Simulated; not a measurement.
System: zinc-blende CuBr. Method: rVV10 (PAW).

Total energies, extrapolated to zero smearing (they compare only within this program, potentials and cutoff; free atoms with spin allowed, lowest state found):

```json
[
 {"system": "zinc-blende CuBr, relaxed", "energy (eV/atom)": "-4732.8289"},
 {"system": "free Cu atom", "energy (eV/atom)": "-6647.1270"},
 {"system": "free Br atom", "energy (eV/atom)": "-2812.6991"}
]
```

### Question
Work out the cohesive energy per atom.

### Answer
E_coh = [1 × (-6647.1270) + 1 × (-2812.6991)]/2 − (-4732.8289) = 2.92 eV/atom. The reference value is 2.88 ± 0.03 eV/atom (worked out here from tabulated enthalpies at 298 K, copied from a table, unchecked, brought to a static lattice with a Debye model, atoms in their spin–orbit ground levels; inputs from the CRC Handbook), not set against a level without spin–orbit coupling.

Spin–orbit coupling is left out; its size isn't shown.

The PAW data were made under PBE.
